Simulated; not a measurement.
Geometry (Å), basis STO-3G:
```xyz
2

Li     0.00000     0.00000    -1.17116
F      0.00000     0.00000     0.39039
```

Output of a run of the program:

```
Functional definition: HF
integrals: 0.00 GiB planned
129 factors; integrals over basis functions are off by at most 1.0e-3 eV
mean field: 0.04 GiB planned
mean field evaluation 1: about -2864.1212 eV, gradient 2.0e1 eV
mean field evaluation 2: about -2864.1609 eV, gradient 2.0e1 eV
mean field evaluation 4: about -2867.0686 eV, gradient 5.8e-1 eV
mean field evaluation 8: about -2867.0653 eV, gradient 2.0e-3 eV
mean field evaluation 16: about -2866.9611 eV, gradient 5.5e-1 eV
a density is far from that of the atoms, so the factors are made again for it
134 factors; integrals over basis functions are off by at most 2.2e-5 eV
mean field: 0.04 GiB planned
mean field evaluation 32: about -2867.0632 eV, gradient 5.8e-1 eV
mean field -2867.06627717 eV, -105.3627423188 hartree, gradient 1.4e-6 eV, S^2 0.000000; 1 other end points of the search recorded, 0 dependent functions left out
2 core orbitals not correlated
reference -2867.06627717 eV, -105.3627423188 hartree; 4, 4 occupied and 4, 4 virtual orbitals, 134 factors
second order -1.61353785 eV of doubles, -0.00000000 eV of singles
coupled cluster: 0.03 GiB planned
cycle   1  -1.10745192 eV  change    5.1e-1 eV  update   1.9e-1
cycle   2  -1.52099961 eV  change   -4.1e-1 eV  update   1.0e-1
cycle   3  -1.49530156 eV  change    2.6e-2 eV  update   3.7e-2
cycle   4  -1.49363714 eV  change    1.7e-3 eV  update   6.3e-3
cycle   5  -1.49838139 eV  change   -4.7e-3 eV  update   4.2e-3
cycle   6  -1.49755891 eV  change    8.2e-4 eV  update   2.3e-3
cycle   7  -1.49634634 eV  change    1.2e-3 eV  update   7.8e-4
cycle   8  -1.49648071 eV  change   -1.3e-4 eV  update   4.3e-4
cycle   9  -1.49678502 eV  change   -3.0e-4 eV  update   1.6e-4
cycle  10  -1.49667778 eV  change    1.1e-4 eV  update   1.2e-4
cycle  11  -1.49667601 eV  change    1.8e-6 eV  update   1.2e-5
cycle  12  -1.49667682 eV  change   -8.2e-7 eV  update   1.1e-6
perturbative correction -0.48086697 eV, -0.0176715353 hartree
Total energy: -2869.04382097 eV, -105.4354157129 hartree
```

**Question.** Write an input that produces this run.

**Answer.** One answer among several that fit: 
Input:
```yaml
crystal:
  periodic: [false, false, false]
  atoms:
    - {symbol: Li, position_ang: [-0.00000000, -0.00000000, -1.17116215]}
    - {symbol: F, position_ang: [0.00000000, 0.00000000, 0.39038738]}
basis:
  gaussian:
    orbitals: STO-3G
magnetization: {spin_polarized: false}
correlation: {method: ccsd_t, electrons: outside_noble_gas}
```
